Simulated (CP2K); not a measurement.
**C3H5F (allyl fluoride): HF/3-21G**

What is the vertical ionisation energy of C3H5F (allyl fluoride) at HF/3-21G? 

Program for the calculation: CP2K 2026.2.

3 further runs of the same task are left out: 1 that didn't finish, 2 set aside as unsound or not needed.

**1. Starting point**

C3H5F: 9 atoms, total charge 0, spin state singlet. As SMILES, `C=CCF`. Geometry: relaxed at PBE0-D4/def2-TZVP. This is one conformer, not always the lowest.

Bond lengths: C1–C2 1.324 Å, C2–C3 1.486 Å, C3–F4 1.387 Å, C1–H5 1.084 Å, C1–H6 1.086 Å, C2–H7 1.087 Å, C3–H8 1.096 Å, C3–H9 1.094 Å. Some angles: C1–C2–C3 123.6°, C2–C3–F4 110.3°, C1–C2–H7 120.6°, C3–C2–H7 115.9°, C2–C1–H5 121.7°, C2–C1–H6 121.3°, C2–C3–H8 111.1°, C2–C3–H9 111.2°, F4–C3–H8 106.9°, F4–C3–H9 108.2°.

**2. The energy at HF/3-21G**

mol.inp reads:

```
&GLOBAL
  PROJECT_NAME mol
  RUN_TYPE ENERGY
  PRINT_LEVEL MEDIUM
&END

&FORCE_EVAL
  METHOD Quickstep
  &DFT
    BASIS_SET_FILE_NAME ./3_21g.basis
    POTENTIAL_FILE_NAME POTENTIAL
    CHARGE 0
    MULTIPLICITY 1
    &QS
      METHOD GAPW
      EPS_DEFAULT 1.0E-10
    &END
    &MGRID
      CUTOFF 280
      REL_CUTOFF 50
      NGRIDS 4
    &END
    &POISSON
      PERIODIC NONE
      POISSON_SOLVER MULTIPOLE
    &END
    &SCF
      SCF_GUESS ATOMIC
      EPS_SCF 1.0E-07
      MAX_SCF 80
      ADDED_MOS 5
      &DIAGONALIZATION
        ALGORITHM STANDARD
      &END
      &MIXING
        METHOD DIRECT_P_MIXING
        ALPHA 0.4
      &END
    &END
    &XC
      &XC_FUNCTIONAL NONE
      &END
      &HF
        FRACTION 1
        &SCREENING
          EPS_SCHWARZ 1.0E-10
          SCREEN_ON_INITIAL_P F
        &END
        &INTERACTION_POTENTIAL
          POTENTIAL_TYPE COULOMB
        &END
        &MEMORY
          MAX_MEMORY 1050
        &END
      &END
    &END
    &PRINT
      &MOMENTS
        PERIODIC F
        REFERENCE COM
        MAX_MOMENT 1
      &END
      &MO ON
        ENERGIES T
        OCCUPATION_NUMBERS T
        NDIGITS 6
        &EACH
          QS_SCF 0
        &END
        ADD_LAST NUMERIC
      &END
      &LOWDIN ON
      &END
      &HIRSHFELD OFF
      &END
      &MO_MOLDEN ON
        NDIGITS 8
      &END
    &END
  &END
  &SUBSYS
    &CELL
      ABC [angstrom] 9.8 11 9.8
      PERIODIC NONE
    &END
    &COORD
      C     -0.578000     1.122500    -0.608000
      C      0.352500     0.215400    -0.353400
      C      0.200500    -0.852800     0.668500
      F      0.430500    -2.098200     0.102300
      H     -0.422500     1.909200    -1.336700
      H     -1.531700     1.114000    -0.089100
      H      1.299800     0.230700    -0.886500
      H      0.929800    -0.730800     1.477200
      H     -0.806800    -0.852300     1.094700
    &END
    &TOPOLOGY
      &CENTER_COORDINATES
      &END
    &END
    &KIND C
      BASIS_SET 3-21G
      POTENTIAL ALL
      LEBEDEV_GRID 194
      RADIAL_GRID 100
    &END
    &KIND F
      BASIS_SET 3-21G
      POTENTIAL ALL
      LEBEDEV_GRID 194
      RADIAL_GRID 100
    &END
    &KIND H
      BASIS_SET 3-21G
      POTENTIAL ALL
      LEBEDEV_GRID 194
      RADIAL_GRID 100
    &END
  &END
&END
```

On the command line:

```console
$ OMP_NUM_THREADS=1 cp2k.psmp mol.inp > mol.out
```

Standard output:

```text
CP2K| version string:                                       CP2K version 2026.2
[...]
 GLOBAL| Method name                                                        CP2K
[...]
 GLOBAL| Run type                                                         ENERGY
[...]
 DFT| Spin restricted Kohn-Sham (RKS) calculation                            RKS
 DFT| Multiplicity                                                             1
[...]
 DFT| Charge                                                                   0
[...]
 QS| Method:                                                                GAPW
[...]
 QS| Density cutoff [a.u.]:                                                140.0
[...]
 QS| Relative density cutoff [a.u.]:                                        25.0
[...]
                             - Atoms:                                          9
[...]
                             - Spherical basis functions:                     46
[...]
 Number of electrons:                                                         32
[...]
     1 P_Mix/Diag. 0.40E+00    1.3     0.53689330      -215.8222966051 -2.16E+02
[...]
    16 DIIS/Diag.  0.24E-06    0.4     0.00000004      -214.7357998954 -1.08E-12
  *** SCF run converged in    16 steps ***
[...]
  Overlap energy of the core charge distribution:               0.00001032630111
  Self energy of the core charge distribution:               -198.95399933629878
  Core Hamiltonian energy:                                    -23.29585703392923
  Hartree energy:                                              62.75364541957492
  Exchange-correlation energy:                                  0.00000000000000
  Hartree-Fock Exchange energy:                               -27.31365939686303
[...]
                     Mulliken Population Analysis
 #  Atom  Element  Kind  Atomic population                           Net charge
       1     C        1          6.402422                             -0.402422
       2     C        1          6.285637                             -0.285637
       3     C        1          5.993630                              0.006370
       4     F        2          9.410583                             -0.410583
       5     H        3          0.774725                              0.225275
       6     H        3          0.785569                              0.214431
       7     H        3          0.754865                              0.245135
       8     H        3          0.795288                              0.204712
       9     H        3          0.797281                              0.202719
 # Total charge                             32.000000                  0.000000
[...]
  Dipole moment [Debye]
    X= -0.3334791E+00 Y=  0.2139911E+01 Z=  0.7662195E+00  Total=      2.2972857
 ENERGY| Total FORCE_EVAL ( QS ) energy [hartree]           -214.735799895410594
[...]
```

Run time: 11 s. Hardware: 1 thread of AMD EPYC 7R43 (Zen 3), shared host; peak memory 0.58 GiB.

**3. The doublet cation, same level**

calc.inp reads:

```
&global
 project calc
 run_type ENERGY
 print_level MEDIUM
&end global

&force_eval
 method Quickstep
 &dft
  basis_set_file_name ./3_21g.basis
  potential_file_name POTENTIAL
  charge 1
  multiplicity 2
  spin_polarized T
  &qs
   method GAPW
   eps_default 1.0E-10
  &end qs
  ! plane-wave cutoff in Ry
  &mgrid
   cutoff 280
   rel_cutoff 50
   ngrids 4
  &end mgrid
  ! isolated system
  &poisson
   periodic NONE
   poisson_solver MULTIPOLE
  &end poisson
  &scf
   scf_guess ATOMIC
   eps_scf 1.0E-06
   max_scf 30
   &ot ON
    minimizer CG
    preconditioner FULL_SINGLE_INVERSE
   &end ot
   &outer_scf
    eps_scf 1.0E-06
    max_scf 8
   &end outer_scf
  &end scf
  &xc
   &xc_functional NONE
   &end xc_functional
   ! exact exchange
   &hf
    fraction 1
    &screening
     eps_schwarz 1.0E-10
     screen_on_initial_p F
    &end screening
    &interaction_potential
     potential_type COULOMB
    &end interaction_potential
    &memory
     max_memory 1050
    &end memory
   &end hf
  &end xc
  &print
   &moments
    periodic F
    reference COM
    max_moment 1
   &end moments
   &mo_cubes
    nlumo 5
    nhomo -1
    write_cube F
   &end mo_cubes
   &lowdin ON
   &end lowdin
   &hirshfeld OFF
   &end hirshfeld
  &end print
 &end dft
 &subsys
  ! box in angstrom
  &cell
   abc [angstrom] 9.8 11 9.8
   periodic NONE
  &end cell
  &coord
   C     -0.578000     1.122500    -0.608000
   C      0.352500     0.215400    -0.353400
   C      0.200500    -0.852800     0.668500
   F      0.430500    -2.098200     0.102300
   H     -0.422500     1.909200    -1.336700
   H     -1.531700     1.114000    -0.089100
   H      1.299800     0.230700    -0.886500
   H      0.929800    -0.730800     1.477200
   H     -0.806800    -0.852300     1.094700
  &end coord
  &topology
   &center_coordinates
   &end center_coordinates
  &end topology
  &kind C
   basis_set 3-21G
   potential ALL
   lebedev_grid 194
   radial_grid 100
  &end kind
  &kind F
   basis_set 3-21G
   potential ALL
   lebedev_grid 194
   radial_grid 100
  &end kind
  &kind H
   basis_set 3-21G
   potential ALL
   lebedev_grid 194
   radial_grid 100
  &end kind
 &end subsys
&end force_eval
```

On the command line:

```console
$ OMP_NUM_THREADS=1 cp2k.psmp -i calc.inp -o calc.out
```

Standard output, shortened:

```text
CP2K| version string:                                       CP2K version 2026.2
[...]
 GLOBAL| Method name                                                        CP2K
[...]
 GLOBAL| Run type                                                         ENERGY
[...]
 DFT| Spin unrestricted (spin-polarized) Kohn-Sham calculation               UKS
 DFT| Multiplicity                                                             2
[...]
 DFT| Charge                                                                   1
[...]
 QS| Method:                                                                GAPW
[...]
 QS| Density cutoff [a.u.]:                                                140.0
[...]
 QS| Relative density cutoff [a.u.]:                                        25.0
[...]
                             - Atoms:                                          9
[...]
                             - Spherical basis functions:                     46
[...]
 Number of electrons:                                                         16
[...]
     1 OT CG       0.80E-01    1.2     0.35109031      -205.6886072689 -2.06E+02
[...]
    16 OT CG       0.31E-01    0.4     0.00000080      -214.3937008986 -2.59E-11
  *** SCF run converged in    16 steps ***
[...]
  Overlap energy of the core charge distribution:               0.00001032630111
  Self energy of the core charge distribution:               -198.95399933629878
  Core Hamiltonian energy:                                    -23.59611508059297
  Hartree energy:                                              63.12137438965572
  Exchange-correlation energy:                                  0.00000000000000
  Hartree-Fock Exchange energy:                               -27.03946197317321
[...]
                     Mulliken Population Analysis
 #  Atom  Element  Kind  Atomic population (alpha,beta) Net charge  Spin moment
       1     C        1         3.430277     2.802476    -0.232752     0.627801
       2     C        1         3.334188     2.797883    -0.132071     0.536304
       3     C        1         2.970018     3.056428    -0.026446    -0.086410
       4     F        2         4.682399     4.658601    -0.341000     0.023799
[...]
  Dipole moment [Debye]
    X= -0.1242879E+01 Y=  0.6936202E+01 Z= -0.6867974E+00  Total=      7.0800665
[...]
 HOMO - LUMO gap [eV] :   11.551295
 ENERGY| Total FORCE_EVAL ( QS ) energy [hartree]           -214.393700898551856
[...]
```

It took 1.7 min on 1 thread of AMD EPYC 7R43 (Zen 3), shared host; peak memory 0.61 GiB.

**4. Results**

Level: HF/3-21G.

| quantity | value |
| --- | --- |
| singlet C3H5F: total energy | -214.73580 Eh |
| singlet C3H5F: dipole moment | 2.30 D |
| singlet C3H5F: HOMO energy | -10.52 eV |
| singlet C3H5F: LUMO energy | 4.43 eV |
| singlet C3H5F: HOMO–LUMO gap | 14.95 eV |
| doublet cation: total energy | -214.39370 Eh |
| doublet cation: HOMO energy (highest over α and β) | -19.38 eV |
| doublet cation: LUMO energy (lowest over α and β) | -8.14 eV |
| doublet cation: ⟨S²⟩ | 0.754 |
| vertical ionisation energy (to the doublet cation) | 9.309 eV |

Removing an electron at fixed nuclei costs 9.31 eV (215 kcal/mol). The negative HOMO energy of the first species, 10.52 eV, lies 1.21 eV above that difference.
